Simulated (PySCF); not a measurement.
Molecule: `CC(C)C(N)=O`, C4H9NO.

Geometry (Å), atoms numbered from 1 in this order:
```xyz
15

C    -0.7848   -1.2913    0.2422
C    -0.0959    0.0111   -0.1723
C    -1.1012    1.1019   -0.5034
C     0.8211    0.4672    0.9607
N     2.0577   -0.0990    0.9597
O     0.4625    1.2436    1.8220
H    -1.4061   -1.1250    1.1359
H    -1.4380   -1.6598   -0.5634
H    -0.0567   -2.0817    0.4808
H     0.5283   -0.1931   -1.0613
H    -1.7970    0.7674   -1.2875
H    -0.6023    2.0184   -0.8511
H    -1.6759    1.3639    0.3965
H     2.6914    0.1249    1.7156
H     2.3640   -0.7245    0.2299
```

Geometry PBE0-D3(BJ)/def2-SVP throughout; GIAO in PySCF 2.14.0 with density-fitted response routines, gas phase, one conformer, non-relativistic; equivalent atoms averaged; basis pcSseg-1.

For orientation, B3LYP gives these absolute shieldings σ: C4 1.6, C2 141.8, C1/C3 157.1, N5 149.0, O6 -82.9, H14 27.19, H15 26.99, H10 29.59, H7/H8/H9/H11/H12/H13 30.28 ppm.

A run gave: C4 10.7, C2 142.0, C1/C3 156.8, N5 149.4, O6 -62.7, H14 27.29, H15 26.95, H10 29.49, H7/H8/H9/H11/H12/H13 30.30 ppm (absolute shieldings σ).

Problem. Which functional was used in that run?
A. BHandHLYP
B. BP86
C. LC-wPBE
D. B97-D

Solution. D. O6 tells them apart best: B97-D gives -62.7, LC-wPBE gives -79.1, BHandHLYP gives -80.8, BP86 gives -74.3 ppm.

Wall times with 15 atoms in the input: BHandHLYP/pcSseg-1 NMR shielding, 9.8 s; B3LYP/pcSseg-1 NMR shielding, 14 s; LC-wPBE/pcSseg-1 NMR shielding, 19 s; BP86/pcSseg-1 NMR shielding, 21 s; B97-D/pcSseg-1 NMR shielding, 22 s. They ran on one thread (processor not recorded). The times give a sense of scale, and aren't a controlled comparison.
